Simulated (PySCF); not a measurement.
SiCl₄, SMILES [Si](Cl)(Cl)(Cl)Cl. Heavy atoms are numbered as in [Cl:1][Si:2]([Cl:3])([Cl:4])[Cl:5].

Geometry: ωB97X-D3(BJ)/def2-SVP. The isomer is the one that the SMILES or the coordinates give; other isomers of the formula were not compared.

The numbers are results of PBE0/def2-TZVP (PySCF), not measurements.

Atomic charges (e), one atom of each kind:

| atom | meta-Löwdin | IAO |
|---|---|---|
| Cl1 | -0.24 | ? |
| Si2 | 0.97 | ? |

**Question.** Some entries are withheld; supply them. (An estimate is asked for; the answer gives what the named calculation found.)

**Answer.** 
- Cl1, IAO: -0.27
- Si2, IAO: 1.09

**Question.** Give the Mayer and Wiberg (Löwdin basis) orders of the bonds. (Estimate from the structure and the level; the computed values follow.)

**Answer.** 
| bond | Mayer | Wiberg |
|---|---|---|
| Cl1–Si2 | 1.23 | 1.91 |
| Si2–Cl3 | 1.23 | 1.91 |
| Si2–Cl4 | 1.23 | 1.91 |
| Si2–Cl5 | 1.23 | 1.91 |
